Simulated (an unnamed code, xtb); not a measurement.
## Isomers of C2H5O3 in order of energy

10 gas-phase structures of C2H5O3, found in a search over its isomers (lower ones may exist). Each was relaxed with GFN2-xTB; where two conformers were screened, the lower at r2SCAN-D4/def2-SVP is listed:

A. `CC([O])(O)O`, a doublet
B. `[CH2]OC(O)O`, a doublet
C. `CO[C@@H]([O])O`, a doublet
D. `[CH2]C(O)(O)O`, a doublet
E. `O[CH]C(O)O`, a doublet
F. `OC[C](O)O`, a doublet
G. `CO[C](O)O`, a doublet
H. `O[CH]OCO`, a doublet
I. `[O]CC(O)O`, a doublet
J. `[O]COCO`, a doublet

Problem. Make a reasoned guess at their ranking by r2SCAN-D4/def2-SVP single-point energy.

Solution. Calculated order at r2SCAN-D4/def2-SVP: D (0.0), E (4.3), F (4.5), A (6.8), G (6.9), B (8.8), H (10.3), I (16.2), J (17.7), C (20.7) kcal/mol. Less than 1 kcal/mol parts E and F; A and G, so the order within those pairs means little.

Energies above the lowest of each column, in kcal/mol; the last columns are at PBE0-D3(BJ)/def2-SVP geometries and were run for some of them only (a dash: not run or not comparable):

| structure | GFN2-xTB | HF/STO-3G | r2SCAN-D4/def2-SVP | PBE0-D3(BJ)/def2-SVP | CCSD(T)/def2-SVP + ΔMP2/def2-TZVPP |
| --- | --- | --- | --- | --- | --- |
| D | 8.5 | 14.4 | 0.0 | 0.0 | 0.0 |
| E | 7.3 | 15.9 | 4.3 | 3.3 | 4.5 |
| F | 5.3 | 12.1 | 4.5 | 2.7 | 4.6 |
| A | 4.4 | 9.0 | 6.8 | 3.2 | 6.2 |
| G | 0.0 | 0.0 | 6.9 | 5.7 | – |
| B | 6.2 | 12.2 | 8.8 | – | – |
| H | 5.8 | 8.7 | 10.3 | – | – |
| I | 14.1 | 15.8 | 16.2 | – | – |
| J | 11.5 | 8.9 | 17.7 | – | – |
| C | 10.9 | 12.9 | 20.7 | – | – |

CCSD(T)/def2-SVP + ΔMP2/def2-TZVPP puts D lowest of those it was run on; GFN2-xTB picks G, HF/STO-3G picks G. Some further structures that were screened fall inside this span and aren't listed. Flexible structures stand in one conformer each, not always the lowest. Frequencies (PBE0-D3(BJ)/def2-SVP) were run for A, D, E, F alone. The ΔMP2 step shifts differences by up to 3.7 kcal/mol, which makes them less sure. Open shells are spin-unrestricted. ΔMP2 is the change of the MP2 energy from the smaller to the larger basis.

Over these structures GFN2-xTB departs from r2SCAN-D4/def2-SVP by 3.8 kcal/mol on average once a common shift is removed. The r2SCAN-D4/def2-SVP energy: about 2.3 s on a shared host (unnamed code, xtb 6.7.1).

Hardware for the timed runs behind this: 2 threads of Arm Neoverse V2. The machines were shared with other jobs. The unnamed code was a development build.
